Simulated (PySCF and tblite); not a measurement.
Values are calculated unless marked as measured or tabulated.
C4H9NO, numbered as in [CH3:1][CH:2]([CH3:3])[C:4]([NH2:5])=[O:6].

Free energies: PBE0-D3(BJ)/pcSseg-1 (IEF-PCM, chloroform) on GFN2-xTB structures plus GFN2-xTB thermal terms, symmetry and mirror images included. Conformers within 3 kcal/mol (GFN2-xTB free energy) were kept, 6 at most. Codes: tblite and PySCF.

Torsions listed: C1–C2–C4–O6, O6–C4–N5–H5. Of a mirror pair one member is shown.

| conformer | shape | symmetry |
| --- | --- | --- |
| 1 | 31°, 1° | C1 (pair) |
| 2 | -118°, 180° | Cs |

Problem. Which of these conformers is the most populated at 298.15 K, and with what share?

Solution. Conformer 1, about 89 %.

Problem. Give the DFT energies and free energies relative to the lowest, and all weights.

Solution. 
```csv
conformer,shape,E(DFT) kcal/mol,G(298.15 K) kcal/mol,weight %
1,"31°, 1°",0.00,0.00,89.1
2,"-118°, 180°",0.73,1.25,10.9
```

Problem. How does its share change from 200 K to 400 K?

Solution. From 94 % to 85 %; the mixing entropy goes from 1.74 to 2.01 cal/(mol K).

Time and hardware: the calculation behind this (15 atoms in its input) took 82 s on one thread of Arm Neoverse V2. The host was shared, so the time is rough.
